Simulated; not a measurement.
**C2H3N: interaction energy of a dimer with the counterpoise correction**

How strongly do two molecules of C2H3N bind, and how much of that is basis error? A script is to give the interaction energy of a dimer with the counterpoise correction; the system is C2H3N.

All numbers are computed with the Python package of the program. Level of theory: B3LYP/def2-SVPD.

### Step 1. The structure

Bond lengths: C1–C2 1.397 Å, C2–N3 1.135 Å, C1–H4 1.131 Å, C1–H5 1.129 Å, C1–H6 1.141 Å. Angles: C1–C2–N3 179.1°, C2–C1–H4 112.6°, C2–C1–H5 113.2°, C2–C1–H6 113.7°, H4–C1–H5 108.0°, H4–C1–H6 104.2°, H5–C1–H6 104.4°.

The script holds or builds the structure itself.

### Step 2. The script

run_dimer.py reads:

```python
'''Binding of a C2H3N dimer at a trial geometry.'''

from dataclasses import dataclass

import dft as az


@dataclass(frozen=True)
class Settings:
    basis: str = 'def2-SVPD'
    functional: str = 'b3lyp'


opts = Settings()

FIRST = [
    ('C', (-0.2528, 0.2913, -0.1945)),
    ('C', (0.5566, -0.6638, 0.4258)),
    ('N', (1.2113, -1.4508, 0.9151)),
    ('H', (0.137, 0.5959, -1.2111)),
    ('H', (-1.3229, -0.0452, -0.318)),
    ('H', (-0.3291, 1.2728, 0.3827)),
]
SECOND = [
    ('C', (0.1618, 1.384, -3.4831)),
    ('C', (-0.4709, 2.6288, -3.5308)),
    ('N', (-0.9683, 3.6477, -3.5732)),
    ('H', (0.6967, 1.1321, -4.4468)),
    ('H', (0.9048, 1.2949, -2.6384)),
    ('H', (-0.5552, 0.5107, -3.3233)),
]

def energy(atoms, ghosts=()):
    molecule = az.Crystal.molecule()
    for symbol, xyz in atoms:
        molecule = molecule.atom(symbol, xyz)
    calc = (
        molecule.calculation()
        .basis(gaussian=opts.basis)
        .functional(opts.functional)
    )
    deck = calc.input()
    if ghosts:
        deck = deck.set(az.key.basis.gaussian.ghost_atoms, [{'symbol': s, 'position_ang': list(xyz)} for s, xyz in ghosts])
    return az.Session.from_dict(deck).plan().execute().report['free_energy_ev']

# monomers in their own basis and in the basis of the dimer
both = energy(FIRST + SECOND)
alone = energy(FIRST) + energy(SECOND)
ghosted = energy(FIRST, SECOND) + energy(SECOND, FIRST)
print(f'dimer {both:.6f} eV')
print(f'interaction, uncorrected   {96.485332 * (both - alone):8.3f} kJ/mol')
print(f'interaction, counterpoise  {96.485332 * (both - ghosted):8.3f} kJ/mol')
print(f'basis-set superposition    {96.485332 * (alone - ghosted):8.3f} kJ/mol')
```

### Step 3. What the engine is handed

The engine receives this input (first run):

```yaml
crystal:
  periodic: [false, false, false]
  atoms:
    - { symbol: C, position_ang: [-0.2528, 0.2913, -0.1945] }
    - { symbol: C, position_ang: [0.5566, -0.6638, 0.4258] }
    - { symbol: "N", position_ang: [1.2113, -1.4508, 0.9151] }
    - { symbol: H, position_ang: [0.137, 0.5959, -1.2111] }
    - { symbol: H, position_ang: [-1.3229, -0.0452, -0.318] }
    - { symbol: H, position_ang: [-0.3291, 1.2728, 0.3827] }
    - { symbol: C, position_ang: [0.1618, 1.384, -3.4831] }
    - { symbol: C, position_ang: [-0.4709, 2.6288, -3.5308] }
    - { symbol: "N", position_ang: [-0.9683, 3.6477, -3.5732] }
    - { symbol: H, position_ang: [0.6967, 1.1321, -4.4468] }
    - { symbol: H, position_ang: [0.9048, 1.2949, -2.6384] }
    - { symbol: H, position_ang: [-0.5552, 0.5107, -3.3233] }
basis:
  gaussian:
    orbitals: def2-SVPD
hamiltonian:
  xc: b3lyp
```

### Step 4. Running it

Command:

```console
python run_dimer.py
```

What it wrote:

```text
dimer -7219.387657 eV
interaction, uncorrected     14.267 kJ/mol
interaction, counterpoise    17.054 kJ/mol
basis-set superposition       2.787 kJ/mol
```

Run time: 13 s. Hardware: 1 thread of Intel Xeon 6975P-C (Granite Rapids), shared host; peak memory 0.34 GiB.

### Step 5. Inputs of later runs

The engine's inputs for some of the other runs:

Run 2, against run 1:

```diff
@@ -10,6 +9,0 @@
-    - { symbol: C, position_ang: [0.1618, 1.384, -3.4831] }
-    - { symbol: C, position_ang: [-0.4709, 2.6288, -3.5308] }
-    - { symbol: "N", position_ang: [-0.9683, 3.6477, -3.5732] }
-    - { symbol: H, position_ang: [0.6967, 1.1321, -4.4468] }
-    - { symbol: H, position_ang: [0.9048, 1.2949, -2.6384] }
-    - { symbol: H, position_ang: [-0.5552, 0.5107, -3.3233] }
```

Run 3, against run 1:

```diff
@@ -4,6 +3,0 @@
-    - { symbol: C, position_ang: [-0.2528, 0.2913, -0.1945] }
-    - { symbol: C, position_ang: [0.5566, -0.6638, 0.4258] }
-    - { symbol: "N", position_ang: [1.2113, -1.4508, 0.9151] }
-    - { symbol: H, position_ang: [0.137, 0.5959, -1.2111] }
-    - { symbol: H, position_ang: [-1.3229, -0.0452, -0.318] }
-    - { symbol: H, position_ang: [-0.3291, 1.2728, 0.3827] }
```

Run 5, against run 1:

```diff
@@ -4,6 +3,0 @@
-    - { symbol: C, position_ang: [-0.2528, 0.2913, -0.1945] }
-    - { symbol: C, position_ang: [0.5566, -0.6638, 0.4258] }
-    - { symbol: "N", position_ang: [1.2113, -1.4508, 0.9151] }
-    - { symbol: H, position_ang: [0.137, 0.5959, -1.2111] }
-    - { symbol: H, position_ang: [-1.3229, -0.0452, -0.318] }
-    - { symbol: H, position_ang: [-0.3291, 1.2728, 0.3827] }
@@ -18,0 +13,7 @@
+    ghost_atoms:
+      - { symbol: C, position_ang: [-0.2528, 0.2913, -0.1945] }
+      - { symbol: C, position_ang: [0.5566, -0.6638, 0.4258] }
+      - { symbol: "N", position_ang: [1.2113, -1.4508, 0.9151] }
+      - { symbol: H, position_ang: [0.137, 0.5959, -1.2111] }
+      - { symbol: H, position_ang: [-1.3229, -0.0452, -0.318] }
+      - { symbol: H, position_ang: [-0.3291, 1.2728, 0.3827] }
```

Lines on the test bed's own set-up are left out of the output.

### Step 6. Run by run

The 5 runs, in the order started:

| run | system | ghost atoms | energy (eV) | SCF cycles | CPU time (s) |
| --- | --- | --- | --- | --- | --- |
| 1 | C4H6N2 | not set | -7219.3877 | 17 | 3.4 |
| 2 | C2H3N | not set | -3609.7678 | 15 | 0.78 |
| 3 | C2H3N | not set | -3609.7677 | 15 | 1.1 |
| 4 | C2H3N | a list of 6 | -3609.7809 | 15 | 3.5 |
| 5 | C2H3N | a list of 6 | -3609.7835 | 16 | 3.5 |

Totals carry meaning only in balanced differences at one level of theory.

### Step 7. Results

| quantity | value |
| --- | --- |
| interaction energy, uncorrected | 14.267 kJ/mol |
| interaction energy, counterpoise | 17.054 kJ/mol |
| runs compared | 5 |

What this shows: The pair is unbound at this geometry and level. Uncorrected it is 14.267 kJ/mol, with the counterpoise correction 17.054 kJ/mol; the difference, 2.79 kJ/mol, is the superposition error. The pose is repulsive. Caveats:
- The dimer is a generated trial pose of unrelaxed monomers, not a minimum, so the figure is no binding energy, and the basis set is small.
- b3lyp holds the VWN-RPA fit, as in Gaussian; the form of ORCA and Turbomole is b3lyp5.
- This level lacks the dispersion part of the attraction (electrostatics and induction are there), which can decide the sign where the interaction is weak.
